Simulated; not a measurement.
Job for the program: R-r2SCAN/def2-TZVPPD on C2H6 (SMILES CC) with ghost functions, monomers drawn apart or pushed together. Files ending in .json are basis or fitting sets from the Basis Set Exchange.

Input:
```yaml
crystal:
  periodic: [false, false, false]
  atoms:
    - {symbol: C, position_ang: [-0.72361515, 0.56950997, 5.76959303]}
    - {symbol: C, position_ang: [0.58800339, -0.19355320, 5.60937357]}
    - {symbol: H, position_ang: [-1.21673610, 0.72168848, 4.80759609]}
    - {symbol: H, position_ang: [-0.55854209, 1.55279740, 6.21452355]}
    - {symbol: H, position_ang: [-1.42046363, 0.02918091, 6.41338448]}
    - {symbol: H, position_ang: [0.42436333, -1.17651980, 5.16316763]}
    - {symbol: H, position_ang: [1.07744779, -0.34727584, 6.57307878]}
    - {symbol: H, position_ang: [1.28748068, 0.34611539, 4.96800206]}
basis:
  gaussian:
    orbitals: def2-TZVPPD.json
    ghost_atoms:
      - {symbol: N, position_ang: [-0.47719724, -0.12635414, -0.24760665]}
      - {symbol: N, position_ang: [0.60678946, -0.23257498, -0.30761590]}
hamiltonian:
  xc: {name: r2SCAN}
scf: {lower_state_search: off}
```

Give the final energy of this run.

-79.8003 hartree.
